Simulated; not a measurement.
**How far each method lies from UCCSDT(Q) for SCF⁺, triplet**

Geometry: that of the SCF, doublet, kept fixed.

```xyz
3

F     0.0000   -0.1664    1.5493
C     0.0000    0.4513    0.4103
S     0.0000   -0.0704   -1.0716
```

Basis cc-pVDZ. Correlated methods freeze the noble-gas cores, which leaves 16 electrons in 39 orbitals. Prefix R: restricted or restricted open-shell reference; prefix U: unrestricted. Active spaces: valence = (14e, 11o, short of the full valence) chosen from the atoms' valence shells.

Full CI isn't at hand for all of this; UCCSDT(Q) serves as the reference, and is uncertain by about the last step of the cluster series. The frozen core follows each run's orbitals, which can shift R against U totals by a few meV.

For open shells CISD is restricted-active-space CI with the open shells as a complete middle space.

```
UHF ⟨S²⟩                          : 2.024
T1 diagnostic (RCCSD)             : 0.0295
largest doubles amplitude (RCCSD) : 0.105
T1 diagnostic (UCCSD)             : 0.0285
```

```
                   level  E − E(UCCSDT(Q)) (meV)  share of correlation (%)  wall time
                     RHF                   11861                      0.00          –
                     UHF                   11676                      1.57          –
                    RMP2                    1177                     90.08          –
                    UMP2                    1211                     89.79          –
                    CISD                    1608                     86.44       15 s
                   RCCSD                     492                     95.85          –
                   UCCSD                     491                     95.86          –
                RCCSD(T)                      93                     99.22       25 s
                UCCSD(T)                      96                     99.19       26 s
                 BCCD(T)                      85                     99.28       15 s
                  RCCSDT                      38                     99.68          –
                  UCCSDT                      38                     99.68          –
               RCCSDT(Q)                       9                     99.92    3.5 min
  CASSCF (valence space)                    8828                     25.57          –
  NEVPT2 (valence space)                    1339                     88.71       23 s
  MRCISD (valence space)                     796                     93.29          –
MRCISD+Q (valence space)                     115                     99.03       43 s
```

The correlation energy at UCCSDT(Q), counted from RHF, is -11.861 eV. That run took 3.1 min on 1 thread of AMD EPYC, shared host.

Times hold each run's SCF and search for its determinant on a shared host, so for small cases they say little of a method's own cost; they ran on 1 thread of AMD EPYC.

Natural occupations of CASSCF (valence space) about the gap: 1.982 1.979 1.966 1.941 1.017 0.992 0.080 0.037 0.025; effectively unpaired electrons, Σ n²(2−n)², 2.05.
